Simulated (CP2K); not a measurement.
# [HO2]− (hydroperoxide(1-)): PBE0/TZV2P-MOLOPT-PBE0-GTH (core potential)

Aim: the energy change on altering one bond length of [HO2]− (hydroperoxide(1-)) at PBE0/TZV2P-MOLOPT-PBE0-GTH (core potential), from 2 runs. 

The results are computed with CP2K 2026.2.

**1. The system as given**

[HO2]−: 3 atoms, total charge -1, spin state singlet. As SMILES, `[O-]O`. The shape is that of a PBE0-D4/def2-TZVPD optimisation.

Bond lengths: O1–O2 1.479 Å, O2–H3 0.961 Å. Angles: O1–O2–H3 100.1°.

**2. The energy at PBE0/TZV2P-MOLOPT-PBE0-GTH (core potential)**

gas.inp

```
&GLOBAL
  PROJECT gas
  RUN_TYPE ENERGY
  PRINT_LEVEL MEDIUM
&END GLOBAL

&FORCE_EVAL
  METHOD QS
  &DFT
    BASIS_SET_FILE_NAME BASIS_MOLOPT_UZH
    BASIS_SET_FILE_NAME BASIS_ADMM_UZH
    POTENTIAL_FILE_NAME POTENTIAL_UZH
    CHARGE -1
    MULTIPLICITY 1
    &QS
      METHOD GPW
      EPS_DEFAULT 1.0E-10
    &END QS
    &MGRID
      CUTOFF 400
      REL_CUTOFF 50
      NGRIDS 4
    &END MGRID
    &POISSON
      PERIODIC NONE
      POISSON_SOLVER WAVELET
    &END POISSON
    &SCF
      SCF_GUESS ATOMIC
      EPS_SCF 1.0E-06
      MAX_SCF 100
      ADDED_MOS 5
      &DIAGONALIZATION
        ALGORITHM STANDARD
      &END DIAGONALIZATION
      &MIXING
        METHOD DIRECT_P_MIXING
        ALPHA 0.4
      &END MIXING
    &END SCF
    &XC
      &XC_FUNCTIONAL
        &PBE
          SCALE_X 0.75
          SCALE_C 1.0
        &END PBE
      &END XC_FUNCTIONAL
      &HF
        FRACTION 0.25
        &SCREENING
          EPS_SCHWARZ 1.0E-09
          SCREEN_ON_INITIAL_P F
        &END SCREENING
        &INTERACTION_POTENTIAL
          POTENTIAL_TYPE COULOMB
        &END INTERACTION_POTENTIAL
        &MEMORY
          MAX_MEMORY 1050
        &END MEMORY
      &END HF
    &END XC
    &AUXILIARY_DENSITY_MATRIX_METHOD
      ADMM_TYPE ADMMS
      EXCH_CORRECTION_FUNC PBEX
    &END AUXILIARY_DENSITY_MATRIX_METHOD
    &PRINT
      &MOMENTS
        PERIODIC F
        REFERENCE COM
        MAX_MOMENT 1
      &END MOMENTS
      &MO ON
        ENERGIES T
        OCCUPATION_NUMBERS T
        NDIGITS 6
        &EACH
          QS_SCF 0
        &END EACH
        ADD_LAST NUMERIC
      &END MO
      &HIRSHFELD OFF
      &END HIRSHFELD
    &END PRINT
  &END DFT
  &SUBSYS
    &CELL
      ABC [angstrom] 11.6 11.6 11.6
      PERIODIC NONE
    &END CELL
    &COORD
      O     -0.357760     1.025590    -0.080830
      O     -0.242260    -0.445880    -0.180750
      H      0.600030    -0.579720     0.261570
    &END COORD
    &TOPOLOGY
      &CENTER_COORDINATES
      &END CENTER_COORDINATES
    &END TOPOLOGY
    &KIND O
      BASIS_SET ORB TZV2P-MOLOPT-PBE0-GTH-q6
      BASIS_SET AUX_FIT admm-tzp-q6
      POTENTIAL GTH-PBE0-q6
    &END KIND
    &KIND H
      BASIS_SET ORB TZV2P-MOLOPT-PBE0-GTH-q1
      BASIS_SET AUX_FIT admm-tzp-q1
      POTENTIAL GTH-PBE0-q1
    &END KIND
  &END SUBSYS
&END FORCE_EVAL
```

Started as:

```bash
OMP_NUM_THREADS=1 cp2k.psmp -i gas.inp > gas.out 2>&1
```

Standard output:

```text
CP2K| version string:                                       CP2K version 2026.2
[...]
 GLOBAL| Method name                                                        CP2K
[...]
 GLOBAL| Run type                                                         ENERGY
[...]
 DFT| Spin restricted Kohn-Sham (RKS) calculation                            RKS
 DFT| Multiplicity                                                             1
[...]
 DFT| Charge                                                                  -1
[...]
 FUNCTIONAL| PBE:
 QS| Method:                                                                 GPW
[...]
 QS| Density cutoff [a.u.]:                                                200.0
[...]
 QS| Relative density cutoff [a.u.]:                                        25.0
[...]
                             - Atoms:                                          3
[...]
                             - Spherical basis functions:                     72
[...]
 Number of electrons:                                                         14
[...]
     1 P_Mix/Diag. 0.40E+00    4.0     7.95807397       -31.1456197136 -3.11E+01
[...]
    18 DIIS/Diag.  0.37E-06    3.3     0.00000068       -32.4900119714 -4.55E-13
  *** SCF run converged in    18 steps ***
[...]
  Overlap energy of the core charge distribution:               0.00000003714185
  Self energy of the core charge distribution:                -83.73366880806398
  Core Hamiltonian energy:                                     23.96508836058132
  Hartree energy:                                              34.74479589845844
  Exchange-correlation energy:                                 -5.74015845598622
  Hartree-Fock Exchange energy:                                -1.72606900349340
  Total energy:                                               -32.49001197136198
[...]
                     Mulliken Population Analysis
 #  Atom  Element  Kind  Atomic population                           Net charge
       1     O        1          6.779572                             -0.779572
       2     O        1          6.284631                             -0.284631
       3     H        2          0.935797                              0.064203
 # Total charge                             14.000000                 -1.000000
[...]
  Dipole moment [Debye]
    X=  0.1481119E+01 Y= -0.2066312E+01 Z=  0.5754541E+00  Total=      2.6066273
 ENERGY| Total FORCE_EVAL ( QS ) energy [hartree]            -32.490011971361980
[...]
```

Wall time 63 s (1 thread of Arm Neoverse V2, shared host); peak memory 1.3 GiB.

**3. The distorted shape at the same level**

run.inp

```
&FORCE_EVAL
   METHOD Quickstep
   &DFT
      BASIS_SET_FILE_NAME BASIS_MOLOPT_UZH
      BASIS_SET_FILE_NAME BASIS_ADMM_UZH
      POTENTIAL_FILE_NAME POTENTIAL_UZH
      CHARGE -1
      MULTIPLICITY 1
      &QS
         METHOD GPW
         EPS_DEFAULT 1.0E-10
      &END QS
      &MGRID
         CUTOFF 400
         REL_CUTOFF 50
         NGRIDS 4
      &END MGRID
      &POISSON
         PERIODIC NONE
         POISSON_SOLVER WAVELET
      &END POISSON
      &SCF
         SCF_GUESS ATOMIC
         EPS_SCF 1.0E-06
         MAX_SCF 150
         ADDED_MOS 3
         &DIAGONALIZATION
            ALGORITHM STANDARD
         &END DIAGONALIZATION
         &MIXING
            METHOD DIRECT_P_MIXING
            ALPHA 0.4
         &END MIXING
      &END SCF
      &XC
         &XC_FUNCTIONAL
            &PBE
               SCALE_X 0.75
               SCALE_C 1.0
            &END PBE
         &END XC_FUNCTIONAL
         &HF
            FRACTION 0.25
            &SCREENING
               EPS_SCHWARZ 1.0E-09
               SCREEN_ON_INITIAL_P F
            &END SCREENING
            &INTERACTION_POTENTIAL
               POTENTIAL_TYPE COULOMB
            &END INTERACTION_POTENTIAL
            &MEMORY
               MAX_MEMORY 1050
            &END MEMORY
         &END HF
      &END XC
      &AUXILIARY_DENSITY_MATRIX_METHOD
         ADMM_TYPE ADMMS
         EXCH_CORRECTION_FUNC PBEX
      &END AUXILIARY_DENSITY_MATRIX_METHOD
      &PRINT
         &MOMENTS
            PERIODIC F
            REFERENCE COM
            MAX_MOMENT 1
         &END MOMENTS
         &MO ON
            ENERGIES T
            OCCUPATION_NUMBERS T
            NDIGITS 6
            &EACH
               QS_SCF 0
            &END EACH
            ADD_LAST NUMERIC
         &END MO
         &HIRSHFELD OFF
         &END HIRSHFELD
      &END PRINT
   &END DFT
   &SUBSYS
      &CELL
         ABC [angstrom] 12 12 12
         PERIODIC NONE
      &END CELL
      &COORD
         SCALED T
         O    0.45864829   0.58528183   0.49239475
         O    0.47116088   0.42587150   0.48157000
         H    0.54135171   0.41471817   0.51843000
      &END COORD
      &KIND O
         BASIS_SET ORB TZV2P-MOLOPT-PBE0-GTH-q6
         BASIS_SET AUX_FIT admm-tzp-q6
         POTENTIAL GTH-PBE0-q6
      &END KIND
      &KIND H
         BASIS_SET ORB TZV2P-MOLOPT-PBE0-GTH-q1
         BASIS_SET AUX_FIT admm-tzp-q1
         POTENTIAL GTH-PBE0-q1
      &END KIND
   &END SUBSYS
&END FORCE_EVAL

&GLOBAL
   PROJECT run
   RUN_TYPE ENERGY
   PRINT_LEVEL MEDIUM
&END GLOBAL
```

Started as:

```bash
OMP_NUM_THREADS=1 cp2k.psmp -i run.inp > run.out 2>&1
```

Standard output:

```text
CP2K| version string:                                       CP2K version 2026.2
[...]
 GLOBAL| Method name                                                        CP2K
[...]
 GLOBAL| Run type                                                         ENERGY
[...]
 DFT| Spin restricted Kohn-Sham (RKS) calculation                            RKS
 DFT| Multiplicity                                                             1
[...]
 DFT| Charge                                                                  -1
[...]
 FUNCTIONAL| PBE:
 QS| Method:                                                                 GPW
[...]
 QS| Density cutoff [a.u.]:                                                200.0
[...]
 QS| Relative density cutoff [a.u.]:                                        25.0
[...]
                             - Atoms:                                          3
[...]
                             - Spherical basis functions:                     72
[...]
 Number of electrons:                                                         14
[...]
     1 P_Mix/Diag. 0.40E+00    4.2    10.86847307       -31.1227945495 -3.11E+01
[...]
    21 DIIS/Diag.  0.58E-06    4.0     0.00000087       -32.4538629537 -1.02E-12
  *** SCF run converged in    21 steps ***
[...]
  Overlap energy of the core charge distribution:               0.00000003714189
  Self energy of the core charge distribution:                -83.73366880806398
  Core Hamiltonian energy:                                     23.60952476083999
  Hartree energy:                                              35.00801410072530
  Exchange-correlation energy:                                 -5.64831765904187
  Hartree-Fock Exchange energy:                                -1.68941538533616
  Total energy:                                               -32.45386295373484
[...]
                     Mulliken Population Analysis
 #  Atom  Element  Kind  Atomic population                           Net charge
       1     O        1          6.629348                             -0.629348
       2     O        1          6.429067                             -0.429067
       3     H        2          0.941586                              0.058414
 # Total charge                             14.000000                 -1.000000
[...]
  Dipole moment [Debye]
    X=  0.1383187E+01 Y= -0.1417201E+01 Z=  0.5939788E+00  Total=      2.0674810
 ENERGY| Total FORCE_EVAL ( QS ) energy [hartree]            -32.453862953734841
[...]
```

Run time: 78 s. Hardware: 1 thread of Arm Neoverse V2, shared host; peak memory 1.4 GiB.

**4. What came out**

Level: PBE0/TZV2P-MOLOPT-PBE0-GTH (core potential).

| quantity | value |
| --- | --- |
| first shape: total energy | -32.49001 Eh |
| first shape: HOMO energy | 1.96 eV |
| first shape: LUMO energy | 8.17 eV |
| first shape: HOMO–LUMO gap (to an unbound level, set by the basis) | 6.21 eV |
| distorted shape: total energy | -32.45386 Eh |
| distorted shape: HOMO energy | 0.18 eV |
| distorted shape: LUMO energy | 4.32 eV |
| distorted shape: HOMO–LUMO gap (to an unbound level, set by the basis) | 4.14 eV |
| energy change with the O1–O2 bond stretched from 1.479 to 1.923 Å | 0.984 eV |

**Reading.** With the O1–O2 bond stretched from 1.479 to 1.923 Å the energy rises by 0.98 eV (22.7 kcal/mol). The HOMO (first shape) lies at positive energy, 1.96 eV; only total energies tell whether the electron is bound. The HOMO (distorted shape) lies at positive energy, 0.18 eV; only total energies tell whether the electron is bound.
